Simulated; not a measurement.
in.yaml

```yaml
crystal:
  periodic: [false, false, false]
  atoms:
    - {symbol: B, position_ang: [0.000000, 0.000000, 0.000000]}
    - {symbol: Ga, position_ang: [0.000000, 0.000000, 5.565000]}
basis:
  gaussian: {orbitals: cc-pVDZ}
magnetization: {spin_polarized: false, initial_magnetization: 2}
correlation: {method: sc_nevpt2, electrons: valence, active_space: {window: {electrons: 4, orbitals: 4}, states: [{multiplicity: 3, weights: [1, 0.5, 1, 1]}, {multiplicity: 5, weights: [1]}], root: 0}}
output: {forces: true}
```

```sh
$ dft run in.yaml --threads 1 --pin off --events-out ev --progress --plain --max-ram 2393MiB
```

Output:

```
728 factors; integrals over basis functions are off by at most 1.4e-7 eV
mean field evaluation 1: about -52997.7102 eV, gradient 2.9e0 eV
mean field evaluation 2: about -52997.7138 eV, gradient 2.9e0 eV
mean field evaluation 4: about -52999.1728 eV, gradient 3.6e0 eV
mean field evaluation 8: about -52999.9856 eV, gradient 1.7e0 eV
mean field evaluation 16: about -53000.0627 eV, gradient 2.8e-7 eV
mean field evaluation 32: about -53000.0476 eV, gradient 9.8e-2 eV
mean field evaluation 64: about -53000.0557 eV, gradient 1.2e-1 eV
mean field evaluation 96: about -53000.0620 eV, gradient 2.7e-2 eV
mean field evaluation 128: about -53000.0625 eV, gradient 1.0e-2 eV
mean field evaluation 160: about -53000.0627 eV, gradient 1.0e-2 eV
mean field evaluation 192: about -53000.0590 eV, gradient 6.5e-1 eV
mean field evaluation 224: about -52997.3934 eV, gradient 3.7e0 eV
mean field evaluation 256: about -53000.0389 eV, gradient 8.4e-1 eV
mean field evaluation 288: about -53000.0588 eV, gradient 3.4e-1 eV
mean field -53000.06271584 eV, -1947.7163800744 hartree, gradient 1.8e-6 eV, S^2 2.000000; 20 other end points of the search recorded, 0 dependent functions left out
reference -53000.06271584 eV, -1947.7163800744 hartree; 19, 17 occupied and 22, 24 virtual orbitals, 728 factors
state -53000.45993972 eV, -1947.7309777828 hartree
state -53000.44536936 eV, -1947.7304423316 hartree
state -52997.73386782 eV, -1947.6307964881 hartree
state -52995.50776369 eV, -1947.5489886703 hartree
state -53000.45993972 eV, -1947.7309777828 hartree; corrected -53002.53619366 eV, -1947.8072787075 hartree
state -53000.44536936 eV, -1947.7304423316 hartree; corrected -53002.52474439 eV, -1947.8068579547 hartree
state -52997.73386782 eV, -1947.6307964881 hartree; corrected -52999.36473479 eV, -1947.6907297438 hartree
state -52995.50776369 eV, -1947.5489886703 hartree; corrected -52998.55703158 eV, -1947.6610471984 hartree
state -52997.73541494 eV, -1947.6308533438 hartree
state -52997.73541494 eV, -1947.6308533438 hartree; corrected -52999.36543900 eV, -1947.6907556232 hartree
state -53000.27168009 eV, -1947.7240593688 hartree
state -53000.24359490 eV, -1947.7230272570 hartree
state -52996.96152105 eV, -1947.6024132680 hartree
state -52994.16824901 eV, -1947.4997624138 hartree
state -53000.27168009 eV, -1947.7240593688 hartree; corrected -53002.48106468 eV, -1947.8052527548 hartree
state -53000.24359490 eV, -1947.7230272570 hartree; corrected -53002.47447096 eV, -1947.8050104403 hartree
state -52996.96152105 eV, -1947.6024132680 hartree; corrected -52998.61543022 eV, -1947.6631933090 hartree
state -52994.16824901 eV, -1947.4997624138 hartree; corrected -52996.55057384 eV, -1947.5873112365 hartree
state -52996.96177222 eV, -1947.6024224983 hartree
state -52996.96177222 eV, -1947.6024224983 hartree; corrected -52998.61495799 eV, -1947.6631759548 hartree
state -53000.27168009 eV, -1947.7240593688 hartree; corrected -53002.48106468 eV, -1947.8052527548 hartree
state -53000.24359490 eV, -1947.7230272570 hartree; corrected -53002.47447096 eV, -1947.8050104403 hartree
state -52996.96152105 eV, -1947.6024132680 hartree; corrected -52998.61543022 eV, -1947.6631933090 hartree
state -52994.16824901 eV, -1947.4997624138 hartree; corrected -52996.55057384 eV, -1947.5873112365 hartree
state -52996.96177222 eV, -1947.6024224983 hartree; corrected -52998.61495799 eV, -1947.6631759548 hartree
the calculation of the forces begins
WARN: the results are in doubt because another end's mean lies 0.705 eV lower
Total energy: -53002.48106468 eV, -1947.8052527548 hartree
Atom 0 at     0.000000     0.000000     0.000000 Å, force     0.000000     0.000000     0.014713 eV/Å
Atom 1 at     0.000000     0.000000     5.565000 Å, force    -0.000000    -0.000000    -0.014713 eV/Å
Dipole moment:     0.000000     0.000000    -0.020507 e Å
In doubt: another end's mean lies 0.705 eV lower
```

Forces (eV/Å):
```
B    0.000  0.000  0.015
Ga   0.000  0.000 -0.015
```

Ran on 1 thread of Arm Neoverse V2, shared host: 11 s wall, 0.21 GiB peak host memory.
